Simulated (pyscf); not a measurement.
# Hydrogen abstraction: HO–SiH(OH)–OH + H• → HO–Si•(OH)–OH + H₂

Gas phase, doublet surface, charge 0. Bonds broken: Si2–H6. Bonds formed: H6–H9. Single points on ωB97X-D3(BJ)/def2-SVP structures (PySCF, gas phase).

Transition state (Å):

```xyz
9

O     -0.4195    -0.5291     1.1161
Si    -0.6138     0.2275    -0.3521
O     -0.2751    -0.9291    -1.4873
O     -2.1379     0.7994    -0.6364
H     -0.4751     0.0153     1.9083
H      0.3479     1.5769    -0.4261
H      0.3327    -1.6246    -1.2133
H     -2.7731     0.1593    -0.9787
H      0.9250     2.4504    -0.4789
```

One imaginary mode, 1152i cm⁻¹; descent along it reached the two sides named.

| bond | change | reactant side (Å) | saddle | product side |
|---|---|---|---|---|
| Si2–H6 | breaks | 1.479 | 1.659 | 3.2 |
| H6–H9 | forms | 3.5 | 1.048 | 0.762 |

Electronic energies relative to the separated reactants (kcal/mol):

| level | barrier | reaction energy | reverse barrier |
|---|---|---|---|
| ωB97X-D3(BJ)/def2-TZVP | 6.7 | -5.4 | 12.1 |
| PBE/def2-TZVP | 0.4 | -10.3 | 10.7 |
| r²SCAN/def2-TZVP | 0.5 | -10.6 | 11.1 |
| B3LYP-D3(BJ)/def2-TZVP | 1.5 | -9.9 | 11.4 |
| PBE0-D3(BJ)/def2-TZVP | 3.3 | -7.1 | 10.3 |
| M06-2X/def2-TZVP | 7.9 | -7.9 | 15.8 |
| ωB97M-D3(BJ)/def2-TZVP | 6.8 | -5.0 | 11.9 |
| HF/def2-TZVP | 18.7 | +0.7 | 18.0 |

With ωB97M-D3(BJ)/def2-TZVP energies and thermal terms (ideal gas, 1 atm, RRHO with modes under 100 cm⁻¹ raised to 100, one conformer, R ln 2 for rigid chiral ones), in kcal/mol:

```csv
T (K),ΔH‡,ΔG‡,ΔH,ΔG
298,5.2,11.4,-4.3,-5.1
600,4.9,17.8,-4.3,-6.0
900,4.8,24.3,-4.7,-6.7
1200,4.7,30.8,-5.4,-7.3
```

This is the saddle that the search found; another between the same sides may lie lower. The angle at the transferred H is 178°.
